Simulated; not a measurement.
This script drives the Python package of the program (0.2.0).

The script, `h5n2si.py`:
```python
"""Potential curve of H5N2Si along one bond."""

import dft as az
import numpy as np

GEOMETRY = """
N    -1.20650    0.09590    0.45540
Si    0.27210    0.48570   -0.30660
N     0.81230   -1.06610    0.04230
H    -1.76050    0.99270    0.35390
H     0.14360    0.65150   -1.78220
H     1.03500    1.51680    0.45030
H     0.66920   -1.11330    1.05760
H     0.12700   -1.62040   -0.32640
"""


def main() -> None:
    system = az.Crystal.molecule()
    for line in GEOMETRY.strip().splitlines():
        symbol, *xyz = line.split()
        system = system.atom(symbol, [float(v) for v in xyz])

    symbols = [site.symbol for site in system.cartesian_sites]
    start = np.array([site.position_ang for site in system.cartesian_sites])
    axis = (start[6] - start[2]) / np.linalg.norm(start[6] - start[2])
    moving = [6]
    lengths, energies = [0.903, 0.944, 0.985, 1.026, 1.067, 1.109, 1.15, 1.211], []
    for length in lengths:
        xyz = start.copy()
        xyz[moving] += (length - np.linalg.norm(start[6] - start[2])) * axis
        point = az.Crystal.molecule()
        for symbol, xyz in zip(symbols, xyz):
            point = point.atom(symbol, xyz.tolist())
        base = point.calculation()
        base = base.basis(gaussian="cc-pVDZ").functional("B3LYP")
        base = base.spin("collinear", total=1)
        rep = base.run().report
        energies.append(rep["free_energy_ev"])
        print(f"r = {length:6.3f} A  E = {energies[-1]:.5f} eV  <S^2> = {abs(rep['mean_field']['state']['spin_squared']):.3f}")

    # quartic fit about the minimum
    fit = np.polynomial.Polynomial.fit(lengths, np.array(energies) - min(energies), 4).convert()
    roots = [r.real for r in fit.deriv().roots() if abs(r.imag) < 1e-9 and fit.deriv(2)(r.real) > 0]
    r_e = min(roots, key=lambda r: abs(r - lengths[int(np.argmin(energies))]))
    print(f"minimum of the fit at {r_e:.4f} A, force constant {fit.deriv(2)(r_e):.2f} eV/A^2")


if __name__ == "__main__":
    main()
```

It is started by `python h5n2si.py`. How long does it take on 1 thread of Arm Neoverse V1, with other jobs on the host, and how much memory does it need?

It took about 31 s, with a peak of 0.23 GiB, for 8 runs of the engine.

Running `python h5n2si.py` prints:
```text
r =  0.903 A  E = -10936.97062 eV  <S^2> = 0.753
r =  0.944 A  E = -10937.21266 eV  <S^2> = 0.753
r =  0.985 A  E = -10937.33653 eV  <S^2> = 0.753
r =  1.026 A  E = -10937.36897 eV  <S^2> = 0.753
r =  1.067 A  E = -10937.33103 eV  <S^2> = 0.753
r =  1.109 A  E = -10937.23654 eV  <S^2> = 0.753
r =  1.150 A  E = -10937.10333 eV  <S^2> = 0.753
r =  1.211 A  E = -10936.85198 eV  <S^2> = 0.753
minimum of the fit at 1.0225 A, force constant 42.91 eV/A^2
```

Notes:
- Total energies depend on the basis set; only differences at equal settings carry meaning.
- The rest of the molecule is held rigid at a force-field or estimated start geometry, and the basis set is modest; single-reference methods fail as a bond breaks.
- The species is open-shell (spin multiplicity 2).
- b3lyp holds the VWN-RPA fit, as in Gaussian; the form of ORCA and Turbomole is b3lyp5.

(Lines on the test bed's own set-up are left out of the output.)
